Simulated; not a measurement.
How far each method lies from full CI for PH⁻, quartet

Geometry: a point of a stretch scan, not a stationary point.

```yaml
atoms:
  - { symbol: P, position_ang: [0.0000, 0.0000, 0.0000] }
  - { symbol: H, position_ang: [0.0000, 0.0000, 5.3860] }
```

Basis 6-31++G** (Cartesian d functions). Only valence electrons are correlated (noble-gas cores frozen), which leaves 7 electrons in 24 orbitals. R marks a restricted (for open shells ROHF) determinant, U an unrestricted one. Active spaces: valence = (7e, 5o) chosen from the atoms' valence shells.

Full CI is exact within this basis and frozen core; it isn't the basis-set limit. The frozen core follows each run's orbitals, which can shift R against U totals by a few meV.

For open shells CISD is restricted-active-space CI with the open shells as a complete middle space.

* UHF ⟨S²⟩: 3.810
* T1 diagnostic (RCCSD): 0.0397
* largest doubles amplitude (RCCSD): 0.171
* T1 diagnostic (UCCSD): 0.0439

```json
{"level": "UHF", "E − E(RHF) (eV)": "-0.0118"}
{"level": "RMP2", "E − E(RHF) (eV)": "-2.0163"}
{"level": "UMP2", "E − E(RHF) (eV)": "-1.9881"}
{"level": "RCCSD", "E − E(RHF) (eV)": "-2.7039"}
{"level": "UCCSD", "E − E(RHF) (eV)": "-2.7051"}
{"level": "RCCSD(T)", "E − E(RHF) (eV)": "-2.7371"}
{"level": "UCCSD(T)", "E − E(RHF) (eV)": "-2.7392"}
```

(1) Estimate how far full CI in 6-31++G** lies from RCCSD(T). The table doesn't fix it; the size of (T) and the diagnostics are the guide.

(1) Full CI in 6-31++G** lies 17 meV below RCCSD(T), which is 50 % of the (T) step (-33 meV). T1 is raised, a doubles amplitude is large, and the rest is a large part of (T).

The other levels:

```tsv
level	E − E(full CI) (meV)	share of correlation (%)	wall time
CISD	167	93.92	0.93 s
BCCD(T)	17	99.38	1.4 s
RCCSDT	1	99.97	–
UCCSDT	1	99.98	–
RCCSDT(Q)	0	100.00	3.9 s
UCCSDT(Q)	-1	100.02	4.4 s
CASSCF (valence space)	2754	0.00	–
NEVPT2 (valence space)	832	69.77	0.36 s
MRCISD (valence space)	179	93.51	–
MRCISD+Q (valence space)	-17	100.61	0.57 s
```

The correlation energy at full CI, counted from RHF, is -2.754 eV. That run took 50 s on 1 thread of Arm Neoverse V2, shared host over 2,943,076 determinants.

Times hold each run's SCF and search for its determinant on a shared host, so for small cases they say little of a method's own cost; they ran on 1 thread of Arm Neoverse V2.

Not variational, and here over 5 meV under the exact energy: MRCISD+Q (valence space).

The full-CI state has the irrep A2 of C2v, in the program's axes (one component, if the state is degenerate).

Natural occupations of full CI about the gap: 1.955 1.892 1.003 0.992 0.992 0.090 0.010 0.008 0.008 0.008; effectively unpaired electrons, Σ n²(2−n)², 3.08.
